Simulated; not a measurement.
Born–Oppenheimer molecular dynamics of ClH₄NSi (7 atoms, charge 0, multiplicity 1). It starts from a rough guess of a transition structure, not a stationary point.

Theory: UKS B3LYP/6-31G*.

```
ensemble                      : NVE (velocity Verlet)
time step                     : 0.5 fs
steps asked                   : 150
starting velocities drawn for : 100 K
seed                          : 243667
```

Frames 5 fs apart, positions in Å, forces in eV/Å.

Velocities at 10.0 fs (Å/ps):

```
Si 2.86 4.28 9.13
H -136.66 -90.83 -2.18
N -3.49 -3.50 -10.62
H 105.96 86.86 -54.33
H 9.04 -1.35 -48.58
Cl -1.08 -2.79 0.56
H 28.18 32.81 -21.69
```

```xyz
7
Properties=species:S:1:pos:R:3:forces:R:3 time_fs=10.0 energy_less_start_eV=-3.013 T=4747
Si -0.544 -0.209 0.154 -0.08 1.28 2.42
H -0.032 0.378 1.440 -0.08 -0.09 -0.20
N 0.700 0.316 -0.854 3.59 3.49 0.45
H 1.395 1.116 -0.394 -2.58 -2.91 -0.91
H -1.934 0.339 0.173 0.05 -0.26 -0.89
Cl -0.727 -2.188 0.659 -0.04 -0.76 -0.45
H 0.990 0.392 -1.819 -0.86 -0.76 -0.41
7
Properties=species:S:1:pos:R:3:forces:R:3 time_fs=15.0 energy_less_start_eV=-2.416 T=3828
Si -0.533 -0.186 0.199 -0.74 0.32 -0.90
H -0.613 0.041 1.626 1.14 1.39 0.59
N 0.723 0.335 -0.908 3.43 3.34 1.36
H 1.524 1.135 -0.707 -2.69 -2.57 1.12
H -1.898 0.306 -0.177 0.30 -0.27 -0.53
Cl -0.733 -2.205 0.660 0.17 -0.85 -0.79
H 0.959 0.424 -1.884 -1.61 -1.36 -0.84
7
Properties=species:S:1:pos:R:3:forces:R:3 time_fs=20.0 energy_less_start_eV=-2.239 T=3544
Si -0.529 -0.161 0.238 -1.25 0.28 -0.35
H -0.908 0.025 1.926 1.27 0.96 -2.59
N 0.763 0.374 -0.955 -0.36 0.08 0.87
H 1.567 1.028 -0.715 -1.42 -1.48 -0.74
H -1.784 0.205 -0.624 0.82 -0.38 0.94
Cl -0.737 -2.227 0.656 0.42 -0.20 -0.61
H 0.566 0.174 -1.999 0.53 0.73 2.49
7
Properties=species:S:1:pos:R:3:forces:R:3 time_fs=25.0 energy_less_start_eV=-1.971 T=3139
Si -0.533 -0.133 0.272 0.56 -0.82 -2.83
H -0.911 0.240 1.678 0.60 0.82 -0.58
N 0.769 0.389 -0.982 0.81 1.23 5.87
H 1.702 0.991 -0.729 -3.14 -2.48 -2.00
H -1.512 0.025 -0.877 -0.50 -0.01 1.07
Cl -0.738 -2.250 0.648 0.46 0.51 -0.10
H 0.261 0.037 -1.771 1.22 0.76 -1.44
7
Properties=species:S:1:pos:R:3:forces:R:3 time_fs=30.0 energy_less_start_eV=-2.525 T=3984
Si -0.532 -0.115 0.279 2.10 -1.65 -3.50
H -0.800 0.708 1.397 -0.07 0.59 1.21
N 0.740 0.400 -0.928 0.96 0.41 1.21
H 1.782 0.704 -1.092 -2.85 -1.16 0.83
H -1.360 -0.161 -0.901 -1.67 0.32 0.15
Cl -0.737 -2.270 0.639 0.43 1.13 0.53
H 0.234 0.078 -1.750 1.10 0.36 -0.44
7
Properties=species:S:1:pos:R:3:forces:R:3 time_fs=35.0 energy_less_start_eV=-1.447 T=2337
Si -0.517 -0.108 0.258 -0.87 0.63 -0.55
H -0.699 1.234 1.361 0.27 -2.71 -1.23
N 0.685 0.396 -0.856 5.15 0.40 -3.89
H 1.850 0.467 -1.236 -3.94 -0.24 3.14
H -1.544 -0.266 -0.843 -0.26 0.77 0.86
Cl -0.732 -2.282 0.634 0.55 1.24 0.74
H 0.411 0.189 -1.834 -0.89 -0.10 0.92
7
Properties=species:S:1:pos:R:3:forces:R:3 time_fs=40.0 energy_less_start_eV=-2.822 T=4423
Si -0.508 -0.098 0.230 -3.30 -0.58 -0.15
H -0.545 1.180 1.093 -0.14 -1.57 0.71
N 0.670 0.402 -0.828 2.02 -0.17 -2.56
H 1.636 0.090 -0.821 0.16 0.26 0.56
H -1.802 -0.198 -0.606 0.74 0.69 0.58
Cl -0.724 -2.286 0.633 0.70 1.42 0.54
H 0.407 0.301 -1.815 -0.18 -0.04 0.32
7
Properties=species:S:1:pos:R:3:forces:R:3 time_fs=45.0 energy_less_start_eV=-1.485 T=2396
Si -0.525 -0.097 0.198 -2.90 -3.10 -0.09
H -0.402 0.908 1.100 0.27 1.33 3.39
N 0.664 0.407 -0.829 4.84 -1.71 0.48
H 1.778 -0.202 -0.404 -4.20 2.43 -2.64
H -1.926 0.024 -0.252 0.01 0.20 -0.61
Cl -0.711 -2.280 0.636 0.56 1.52 0.09
H 0.331 0.362 -1.788 1.42 -0.66 -0.63
7
Properties=species:S:1:pos:R:3:forces:R:3 time_fs=50.0 energy_less_start_eV=-1.772 T=2838
Si -0.566 -0.117 0.171 -1.76 1.32 4.14
H -0.238 0.793 1.671 -0.31 -1.86 -2.22
N 0.719 0.395 -0.835 -9.21 6.63 -5.73
H 1.269 -0.120 -0.427 9.65 -6.92 4.29
H -2.006 0.298 -0.013 0.60 -0.22 -0.65
Cl -0.694 -2.264 0.639 0.25 1.37 -0.45
H 0.561 0.286 -1.846 0.78 -0.31 0.62
7
Properties=species:S:1:pos:R:3:forces:R:3 time_fs=55.0 energy_less_start_eV=-1.513 T=2442
Si -0.620 -0.129 0.176 1.42 0.47 3.41
H -0.142 0.304 1.805 -0.61 -0.35 -2.75
N 0.718 0.410 -0.869 3.13 -4.08 1.78
H 1.622 -0.469 -0.315 -2.98 3.41 -1.81
H -1.970 0.522 0.068 0.33 -0.42 -0.63
Cl -0.675 -2.239 0.640 -0.30 0.66 -0.75
H 0.930 0.135 -1.856 -1.00 0.30 0.75
7
Properties=species:S:1:pos:R:3:forces:R:3 time_fs=60.0 energy_less_start_eV=-1.412 T=2266
Si -0.663 -0.137 0.205 1.68 -0.09 -3.97
H -0.146 -0.237 1.421 1.64 2.01 3.89
N 0.760 0.365 -0.874 -6.45 2.96 -1.97
H 1.427 -0.126 -0.542 6.53 -3.99 5.31
H -1.867 0.661 0.005 -0.44 -0.15 -0.31
Cl -0.659 -2.211 0.635 -1.02 -1.30 -1.18
H 1.087 0.041 -1.775 -1.95 0.57 -1.76
7
Properties=species:S:1:pos:R:3:forces:R:3 time_fs=65.0 energy_less_start_eV=-1.179 T=1924
Si -0.687 -0.145 0.215 4.71 0.24 0.25
H 0.084 -0.341 1.567 -0.87 2.51 -0.58
N 0.756 0.321 -0.882 1.85 -1.36 3.30
H 1.813 -0.007 -0.174 -4.19 1.08 -3.33
H -1.841 0.742 -0.127 -0.09 -0.65 0.18
Cl -0.650 -2.190 0.623 -1.45 -1.82 -1.14
H 0.854 0.060 -1.891 0.05 0.00 1.31
```

Of the whole run (75 fs, mean temperature of the second half 3072 K): The conserved energy stayed within 4.9 meV per atom of its start (net change -0.34 meV per atom), so there is no drift, though single steps change it by up to 36 meV in the whole system, a sign of fast motions only just resolved. The system heated up, since it started high on the potential surface and ran downhill. A run of 0.075 ps of so small a system gives no equilibrium averages. The orbitals stay closed-shell, which can raise the energy where a bond breaks towards radicals; this wasn't checked here.

The run took 3.5 min on 1 thread of AMD EPYC 9R45 96-Core Processor (Zen 5), with other jobs on the host, peak memory 0.17 GiB.
